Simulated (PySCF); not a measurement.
Gas-phase reaction: 3 C4H8 (1-butene) = 6 CH3 + C6H6

Energies from PySCF (xtb for GFN2), thermal terms from the rigid-rotor harmonic-oscillator model, ideal gas at 1 bar. Table values come from the NASA 1993 polynomials. S°(298 K) at PBE0/def2-TZVP differs from the NASA 1993 table for C4H8 (1-butene) (-15 J/mol/K); whether the harmonic model or the table's entry is off was not settled. † marks an energy on the PBE0/def2-TZVP geometry and frequencies; other levels use their own. CCSD(T) freezes the core. 6-31G* has spherical d functions here. Open shells (unrestricted): CH3 (multiplicity 2); the rest are closed-shell singlets. GFN2 has no spin-polarisation term. B3LYP is the form with VWN-RPA correlation. CCSD(T) isn't extrapolated to the basis-set limit. The harmonic model lacks anharmonicity and excited electronic states, which grow with temperature; levels with a mode under 35 cm⁻¹ are left out. Internal rotation in C4H8 (1-butene) is treated as a harmonic vibration of one conformer, which makes the entropy rough.

log10 K (1 bar standard state):

| T (K) | table | B3LYP/6-31G* | CCSD(T)/def2-SVP† | GFN2-xTB | HF/6-31G* | M06-2X/def2-TZVP† |
|---|---|---|---|---|---|---|
| 500 | -74.0 | -65.5 | -68.9 | -113.7 | -28.1 | -71.6 |
| 1000 | -23.1 | -17.3 | -19.2 | -41.6 | 2.1 | -20.6 |
| 1400 | -8.7 | -3.8 | -5.2 | -21.2 | 10.6 | -6.2 |
| 1600 | -4.2 | 0.4 | -0.9 | -14.9 | 13.2 | -1.8 |
| 1800 | -0.8 | 3.6 | 2.4 | -10.1 | 15.2 | 1.6 |
Ten kJ in ΔG° is worth 1.04 decades in K at 500 K and 0.29 at 1800 K.
